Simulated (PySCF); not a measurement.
Isomers of C4H5FO, mass 88.032 u with the commonest isotopes. Method: PBE0-D3(BJ)/def2-SVP geometry optimisation, gas phase in PySCF 2.14.0. One conformer each, none proved a minimum here; rigid rotors.

Question: Order these by dipole moment, smallest first.
A. `[CH3:1][O:2][C:3]1=[CH:4][C@@H:5]1[F:6]` with C1–O2–C3–C4 178°
B. `[O:1]=[C:2]1[CH2:3][CH:4]([F:5])[CH2:6]1` with O1–C2–C3–C4 -163°, C2–C3–C4–F5 -131°, C3–C4–C6–C2 13°, O1–C2–C6–C4 163°
C. `[CH3:1]/[CH:2]=[CH:3]/[C:4](=[O:5])[F:6]` with C2–C3–C4–O5 0°
D. `[CH2:1]=[C:2]([CH:3]=[O:4])[CH2:5][F:6]` with C1–C2–C3–O4 180°, C1–C2–C5–F6 0°

Answer: B (1.45 D), D (1.94 D), A (2.08 D), C (3.89 D).

Question: Order these by out-of-plane moment Σ m c² = (Ia + Ib − Ic)/2, smallest first.
A. `[O:1]=[C:2]1[CH2:3][CH:4]([F:5])[CH2:6]1` with O1–C2–C3–C4 -163°, C2–C3–C4–F5 -131°, C3–C4–C6–C2 13°, O1–C2–C6–C4 163°
B. `[CH3:1][O:2][C:3]1=[CH:4][C@@H:5]1[F:6]` with C1–O2–C3–C4 178°
C. `[CH3:1]/[CH:2]=[CH:3]/[C:4](=[O:5])[F:6]` with C2–C3–C4–O5 0°

Answer: C (1.57 u·Å²), A (8.84 u·Å²), B (9.67 u·Å²).

Question: Order these by rotational constant A, smallest first.
A. `[CH3:1]/[CH:2]=[CH:3]/[C:4](=[O:5])[F:6]` with C2–C3–C4–O5 0°
B. `[CH3:1][O:2][C:3]1=[CH:4][C@@H:5]1[F:6]` with C1–O2–C3–C4 178°
C. `[O:1]=[C:2]1[CH2:3][CH:4]([F:5])[CH2:6]1` with O1–C2–C3–C4 -163°, C2–C3–C4–F5 -131°, C3–C4–C6–C2 13°, O1–C2–C6–C4 163°
D. `[CH2:1]=[C:2]([CH:3]=[O:4])[CH2:5][F:6]` with C1–C2–C3–O4 180°, C1–C2–C5–F6 0°

Answer: D (6507 MHz), B (6700 MHz), A (9921 MHz), C (10176 MHz).

```
        SMILES  point group  Ia (u·Å²)  Ib (u·Å²)  Ic (u·Å²)      κ  μa (D)  μb (D)  μc (D)
  C/C=C/C(=O)F           Cs      50.94     268.05     315.86  -0.93    3.70    1.20    0.01
COC1=C[C@@H]1F           C1      75.43     185.59     241.68  -0.73    1.75    0.08    1.12
   O=C1CC(F)C1           Cs      49.66     206.66     238.64  -0.92    1.29    0.00    0.66
    C=C(C=O)CF           Cs      77.67     197.95     272.44  -0.70    0.36    1.91    0.02
```

Timing: 4 timed runs behind this (PBE0-D3(BJ)/def2-SVP geometry optimisation; inputs of 11 atoms) took 17 to 63 s of wall time each, on one thread of Arm Neoverse V1 or Arm Neoverse V2 (where recorded). Some hosts were shared with other jobs.
